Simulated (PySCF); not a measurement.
## Structure revision by computed shifts

A compound C4H11N gives the data below (simulated from a calculation) and was assigned the structure `CC(C)(C)N`.

13C{1H} NMR (computed): δ 55.1 (CH), 37.8 (CH3), 25.0 (CH3, 2C).

1H NMR (400 MHz, computed): δ 2.60 (s, 3H), 2.59 (sept, 1H), 1.05 (d, 6H), 0.20 (br s, 1H).

Computational details: GFN2-xTB geometry, PBE0/pcSseg-1 with gauge-including orbitals, in PySCF 2.14.0 with density-fitted response routines (no solvent, non-relativistic, averaged over atoms made equivalent by symmetry, fast rotation or ring inversion, one conformer).

References, each an isolated molecule treated in the same way: 1H (31.72 ppm), 13C (186.93 ppm) vs TMS.

Task: Compare with the shifts computed for the proposed structure, pairing carbons in order of shift.

Result: Atom-mapped SMILES (the numbers label the heavy atoms): `[CH3:1][C:2]([CH3:3])([CH3:4])[NH2:5]`. Hydrogens are named by the atom that carries them.

```
atom  computed for proposal  given list  difference
  C2                   49.0        55.1        -6.1
  C1                   34.4        37.8        -3.4
  C3                   34.4        25.0        +9.4
  C4                   34.4        25.0        +9.4
```

The rms difference is 7.5 ppm and the largest +9.4 ppm at C3 (methyl carbon). The proposal also would give 2 carbon signals, not 3. The carbon types in order of shift don't match either: C, CH3, CH3, CH3 for the proposal against CH, CH3, CH3, CH3 in the data. The proposal doesn't fit.

Task: Which isomer fits?

Result: `InChI=1S/C4H11N/c1-4(2)5-3/h4-5H,1-3H3`.

- Carbon types of the structure: 1 × CH, 3 × CH3, leaving 1 H on heteroatoms.
- δC 55.1: sp3 CH bonded to N; pulled downfield by the heteroatom.
- δC 25.0: methyl carbon; aliphatic region, no heteroatom directly attached.
- δH 2.60: hydrogen on a methyl carbon bonded to N; its carbon carries N, hence the downfield position.
- δH 2.59: hydrogen on an sp3 CH bonded to N; its carbon carries N, an electronegative neighbour.

Other isomers checked: CCN(C)C (rms 12.7 ppm).

This is the structure that produced the data.

The OH or NH signal is concentration- and solvent-dependent in practice; the value given is the gas-phase one. Shifts are as computed. Against solution values, carbons near 30 ppm lie about +3 ppm off and those near 130 ppm about +5 ppm. Of 1211 compounds with measured shifts, 218 miss one by over three times the rms of a fit or turn the order of signals round; such compounds aren't used in these exercises. No couplings were computed; multiplicities are counted from neighbouring protons, with m where these are inequivalent, close in shift, in a saturated or five-membered ring or joined by F or P, and br s for small geminal =CH2 splittings.

Timing: 3 timed runs behind this (PBE0/pcSseg-1 NMR shielding; inputs of 16 atoms) needed 11 to 14 s of wall time each, on one thread (processor not recorded).
